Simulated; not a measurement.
hcp Sc, treated with PBEsol (PAW).

Run with plane-wave cutoff 500 eV, 16×12×1 k mesh (along the axes of the cell as run), Fermi–Dirac smearing 0.1 eV, scalar-relativistic PAW data made under PBE.

### Question
The (10-10) face can be cut in two ways, with the narrow or the wide interlayer spacing outermost. Predict its surface energy for the cut with the wide spacing outermost.

### Answer

- surface energy of the (10-10) face, wide spacing outermost = 1.69 J/m²

The slab of 10 atoms is relaxed and unreconstructed.

Static lattice: no zero-point or thermal effects.
